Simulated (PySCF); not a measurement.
C$_{4}$H$_{10}$S: calculation and literature

Geometry:
```
atom   x (Å)   y (Å)   z (Å)
  C1  -2.060   0.671   0.467
  C2  -0.928   0.041  -0.328
  C3   0.367  -0.079   0.466
  C4   1.497  -0.705  -0.332
  S5   3.038  -0.952   0.602
  H6  -2.290   0.082   1.370
  H7  -2.983   0.743  -0.127
  H8  -1.798   1.689   0.798
  H9  -0.742   0.633  -1.242
 H10  -1.233  -0.961  -0.677
 H11   0.679   0.923   0.814
 H12   0.199  -0.676   1.379
 H13   1.710  -0.124  -1.244
 H14   1.218  -1.718  -0.666
 H15   3.295   0.356   0.824
```

Measured values that the calculation should reproduce: δ ¹H H13/H14 2.52; H11/H12 1.59; H9/H10 1.43; H6/H7/H8 0.92 ppm (measured; solution, not stated per compound (mostly CDCl3 or CCl4); Pretsch, Buehlmann, Badertscher, Structure Determination of Organic Compounds, 4th ed. (2009)).

Level of theory: PBE0-D3(BJ)/def2-SVP structure, GIAO PBE0/pcSseg-1 shieldings, in PySCF (no solvent, a single conformation, rapidly exchanging positions averaged, no relativistic terms).

(1) What does the calculation give, and how does it compare?

(2) How far are the unscaled ¹H shifts from the references?

Results:

(1) 
Reference values: measured (solution, not stated per compound (mostly CDCl3 or CCl4); Pretsch, Buehlmann, Badertscher, Structure Determination of Organic Compounds, 4th ed. (2009)).
| atoms | quantity | reference | computed | computed, scaled |
| --- | --- | --- | --- | --- |
| H13/H14 | δ ¹H | 2.52 | 2.13 | 2.23 |
| H11/H12 | δ ¹H | 1.59 | 1.24 | 1.38 |
| H9/H10 | δ ¹H | 1.43 | 1.12 | 1.27 |
| H6/H7/H8 | δ ¹H | 0.92 | 1.00 | 1.16 |

Computed shifts are σ(ref) − σ with the named reference compound (TMS for H and C) calculated as an isolated molecule at the same level. The measured values may be among those fitted. Shieldings were converted by linear fits to measured shifts (mostly CDCl3, TMS scale, for H and C): ¹H: δ = 29.91 − 0.950σ (rms 0.21 ppm, 511 shifts, 0.22 ppm with the 3 outliers that the fit left out). A few per cent of atoms miss by over 2 rms, more outside the fitted compound classes. H not on carbon is unscaled (vs computed TMS).

(2) Mean signed difference -0.24 ppm, mean absolute 0.28 ppm over 4 comparisons; the largest is -0.39 ppm at H13/H14 (hydrogen on an sp3 CH2 bonded to S).

Timing: the PBE0/pcSseg-1 NMR shielding run behind this (15 atoms in its input) took 15 s on one thread of Arm Neoverse V1, with a peak memory of 0.76 GiB. The host was shared, so the time is rough.
